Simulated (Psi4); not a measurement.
# BLYP/aug-cc-pVTZ run of OH− (hydroxide)

Aim: the vertical ionisation energy of OH− (hydroxide) at BLYP/aug-cc-pVTZ, from 2 runs. 

Program for the calculation: Psi4 1.11.

2 further runs of the same task are left out: 2 set aside as unsound or not needed.

## 1. The system as given

OH− has 2 atoms, charge -1, and is taken as a singlet. SMILES: `[OH-]`. The shape is that of a PBE0-D4/def2-TZVPD optimisation.

Bond lengths: O1–H2 0.964 Å.

## 2. Energy and forces at BLYP/aug-cc-pVTZ

Contents of ho.xyz:

```xyz
2
HO
O      0.411800    -0.131800     0.212500
H     -0.411800     0.131800    -0.212500
```

Contents of run_ase.py:

```python
import numpy as np
from ase.calculators.psi4 import Psi4
from ase.io import read

a = read('ho.xyz')
calc = Psi4(atoms=a, method='blyp', basis='aug-cc-pVTZ', memory='1600MB', num_threads=1, charge=-1, multiplicity=1, label='calc')
calc.psi4.set_options({'puream': True, 'e_convergence': 1e-09, 'd_convergence': 1e-08, 'scf_type': 'pk', 'dft_radial_points': 99, 'dft_spherical_points': 590})
a.calc = calc

forces = a.get_forces()
print(f'energy: {a.get_potential_energy():.6f} eV')
print('forces / eV A^-1')
print(np.round(forces, 5))
```

On the command line:

```sh
$ python run_ase.py
```

calc.dat:

```text
[...]
  Running in c1 symmetry.
[...]
  Nuclear repulsion =    4.393567039872163
[...]
  Multiplicity = 1
[...]
  Nalpha       = 5
  Nbeta        = 5
[...]
    Number of basis functions: 69
[...]
   @RKS iter   1:   -75.37772458280038    3.59325e-02   1.54634e-02 ADIIS/DIIS
[...]
   @RKS iter  11:   -75.82716978447438   -5.82645e-13   1.44569e-10 DIIS
[...]
    Orbital Energies [Eh]
    ---------------------
    Doubly Occupied:
       1A    -18.432501     2A     -0.515647     3A     -0.051639
       4A      0.081776     5A      0.081776
[...]
  @RKS Final Energy:   -75.82716978447438
   => Energetics <=
    Nuclear Repulsion Energy =              4.3935670398721633
    One-Electron Energy =                -116.2256907668430586
    Two-Electron Energy =                  45.1028105950298510
    DFT Exchange-Correlation Energy =      -9.0978566525333360
    Empirical Dispersion Energy =           0.0000000000000000
    VV10 Nonlocal Energy =                  0.0000000000000000
    Total Energy =                        -75.8271697844743784
[...]
 Multipole Moments:
 ------------------------------------------------------------------------------------
     Multipole            Electronic (a.u.)      Nuclear  (a.u.)        Total (a.u.)
 ------------------------------------------------------------------------------------
 L = 1.  Multiply by 2.5417464519 to convert [e a0] to [Debye]
 Dipole X            :          0.3517393           -0.7260996           -0.3743604
 Dipole Y            :         -0.1125771            0.2323942            0.1198171
 Dipole Z            :          0.1815070           -0.3746872           -0.1931801
 Magnitude           :                                                    0.4379730
[...]
  -Total Gradient:
     Atom            X                  Y                   Z
    ------   -----------------  -----------------  -----------------
       1       -0.010129015366     0.003241875243    -0.005226847414
       2        0.010129120122    -0.003241908771     0.005226901471
[...]
```

Standard output:

```text
energy: -2063.362388 eV
forces / eV A^-1
[[ 0.52085 -0.1667   0.26878]
 [-0.52086  0.16671 -0.26878]]
```

Run time: 4.2 s. Hardware: 1 thread of Intel Xeon 6975P-C (Granite Rapids), shared host; peak memory 0.51 GiB.

## 3. Doublet neutral OH at the same level

Contents of ho.in:

```
memory 1600 mb

molecule {
  0 2
  O      0.77818922    -0.24906590     0.40156680
  H     -0.77818922     0.24906590    -0.40156680
  units bohr
  symmetry c1
}

set globals {
  basis aug-cc-pVTZ
  reference uks
  puream true
  e_convergence 1e-09
  d_convergence 1e-08
  scf_type pk
  dft_radial_points 99
  dft_spherical_points 590
  maxiter 100
}

e, wfn = gradient("blyp", return_wfn=True)
oeprop(wfn, "LOWDIN_CHARGES", "DIPOLE", "QUADRUPOLE")
```

On the command line:

```sh
$ psi4 ho.in ho.out -n 1
```

ho.out (excerpt; [...] marks lines left out):

```text
[...]
  Running in c1 symmetry.
[...]
  Nuclear repulsion =    4.393567041470714
[...]
  Multiplicity = 2
[...]
  Nalpha       = 5
  Nbeta        = 4
[...]
    Number of basis functions: 69
[...]
   @UKS iter   1:   -75.67584031635096   -2.62183e-01   6.83907e-03 ADIIS/DIIS
[...]
   @UKS iter  10:   -75.75537953129670   -5.82645e-13   2.73859e-09 DIIS
[...]
   @S^2 Observed:                7.522227376E-01
[...]
  @UKS Final Energy:   -75.75537953129670
   => Energetics <=
    Nuclear Repulsion Energy =              4.3935670414707140
    One-Electron Energy =                -112.6511263147444879
    Two-Electron Energy =                  41.3718541897888983
    DFT Exchange-Correlation Energy =      -8.8696744478118230
    Empirical Dispersion Energy =           0.0000000000000000
    VV10 Nonlocal Energy =                  0.0000000000000000
    Total Energy =                        -75.7553795312966969
[...]
  -Total Gradient:
     Atom            X                  Y                   Z
    ------   -----------------  -----------------  -----------------
       1       -0.000000000000    -0.000000000000    -0.021045293212
       2       -0.000000000000    -0.000000000000     0.021045387185
[...]
 Multipole Moments:
 ------------------------------------------------------------------------------------
     Multipole            Electronic (a.u.)      Nuclear  (a.u.)        Total (a.u.)
 ------------------------------------------------------------------------------------
 L = 1.  Multiply by 2.5417464519 to convert [e a0] to [Debye]
 Dipole X            :         -0.0000000            0.0000000           -0.0000000
 Dipole Y            :          0.0000000            0.0000000            0.0000000
 Dipole Z            :          0.2219010           -0.8494811           -0.6275801
 Magnitude           :                                                    0.6275801
 L = 2.  Multiply by 1.3450342976 to convert [e a0^2] to [Debye ang]
 Quadrupole XX       :         -4.9969148            0.0000000           -4.9969148
 Quadrupole XY       :          0.4281846            0.0000000            0.4281846
[...]
```

Run time: 5.4 s. Hardware: 1 thread of Intel Xeon 6975P-C (Granite Rapids), shared host; peak memory 0.49 GiB.

## 4. Outcome

At BLYP/aug-cc-pVTZ:

```
                                                          quantity         value
                                         singlet OH−: total energy  -75.82717 Eh
                                          singlet OH−: HOMO energy       2.23 eV
                                          singlet OH−: LUMO energy       3.64 eV
singlet OH−: HOMO–LUMO gap (to an unbound level, set by the basis)       1.42 eV
                             singlet OH−: largest force on an atom    0.609 eV/Å
                                  doublet neutral OH: total energy  -75.75538 Eh
                                 doublet neutral OH: dipole moment        1.60 D
            doublet neutral OH: HOMO energy (highest over α and β)      -7.39 eV
             doublet neutral OH: LUMO energy (lowest over α and β)      -6.56 eV
                                          doublet neutral OH: ⟨S²⟩         0.752
                      doublet neutral OH: largest force on an atom    1.082 eV/Å
               vertical detachment energy (to the doublet neutral)      1.954 eV
```

What this shows: The vertical ionisation energy comes to 1.95 eV (188 kJ/mol). The largest force (singlet OH−) is 0.61 eV/Å: the shape isn't a stationary point for this species at this level. The HOMO (singlet OH−) lies at positive energy, 2.23 eV, as semi-local functionals often give for anions; only total energies tell whether the electron is bound.
